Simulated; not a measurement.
# Relaxing protactinium (body-centred tetragonal)

These are results of an electronic-structure code, DFT, PBEsol, plane waves (420 eV) with PAW, scalar-relativistic, not measurements. The PAW files were generated under PBE, with cores re-solved for the functional.

k-point mesh 12×12×11, Fermi-Dirac smearing 0.1 eV, no spin polarisation. The volume is held at 106.0 % of the element's usual volume; shape and atoms relax.

Starting structure:

```xyz
1
Lattice="-2.0009 2.0009 1.6507 2.0009 -2.0009 1.6507 2.0009 2.0009 -1.6507" Properties=species:S:1:pos:R:3 pbc="T T T"
Pa    0.0000    0.0000    0.0000
```

Q: What cell and pressure does it end with?

A: C2/m (spin ignored) with a = 4.029 Å, c = 3.258 Å (c/a = 0.809), at -10.1 GPa.

Q: How much energy does the relaxation gain?

A: 3.0 meV per atom.

Path of the relaxation (the plane waves are chosen anew near the end, which can shift the energy a little):

```json
{"step": "0", "E − E(final) (meV/atom)": "2.96", "V (Å³/atom)": "26.436", "P (GPa)": "-10.13", "max force (eV/Å)": "0.000"}
{"step": "1", "E − E(final) (meV/atom)": "0.41", "V (Å³/atom)": "26.436", "P (GPa)": "-10.10", "max force (eV/Å)": "0.000"}
{"step": "2", "E − E(final) (meV/atom)": "-0.01", "V (Å³/atom)": "26.436", "P (GPa)": "-10.12", "max force (eV/Å)": "0.000"}
{"step": "3", "E − E(final) (meV/atom)": "0.00", "V (Å³/atom)": "26.436", "P (GPa)": "-10.12", "max force (eV/Å)": "0.000"}
```

The k-point mesh keeps fewer symmetry operations than the starting structure has, so the cell can leave it.

The PBEsol relaxation behind this took 15 s (wall time) on 4 threads (processor not recorded). The program was a development build.
